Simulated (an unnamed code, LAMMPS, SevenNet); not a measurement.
## Corundum (α-Al2O3), equilibrium volume per atom

Reference value: 8.49 Å³/atom (measured, 300 K, copied from a table, unchecked, not corrected to a static lattice; as tabulated in BurnMan's mineral tables).

```tsv
level (code)	value (Å³/atom)
ionic model pedone2006 (rigid ions, LAMMPS)	8.34
SevenNet-0 (SevenNet)	8.76
LDA (unnamed code)	(withheld)
PBE (unnamed code)	8.76
PBE-D3(BJ) (unnamed code)	8.60
rVV10 (unnamed code)	(withheld)
r²SCAN (unnamed code)	8.49
```

Q: What belongs in the gaps?

A: 
- LDA (unnamed code), value (Å³/atom): 8.32
- rVV10 (unnamed code), value (Å³/atom): 8.81

Differences against the reference: ionic model pedone2006 -1.8 %, SevenNet-0 +3.2 %, LDA -2.0 %, PBE +3.2 %, PBE-D3(BJ) +1.3 %, rVV10 +3.8 %, r²SCAN 0.0 %.

Leaving aside ionic model pedone2006, which can be fitted to such values or carry a doubt: The reference is not for a static lattice or low temperature, so close values are not ranked against it. Furthest from it: rVV10 (+3.8 %).

The reference has no zero-point or thermal correction, while the calculations are for a static lattice, so the differences are not the levels' errors alone. A static lattice is as a rule a little smaller than the measured one.  Cutoffs and k meshes differ between the levels. The unnamed code's density-functional and Hartree–Fock values are scalar-relativistic unless marked +SOC, with PAW data made under PBE.

Empirical potentials (ionic model pedone2006) are fitted to chosen data, which need not cover the solid at hand: agreement can be built in, and what lay outside the fit can be far off. Machine-learned potentials (SevenNet-0) are trained on DFT data, which may include these solids.

Differences are worked out from the printed values.
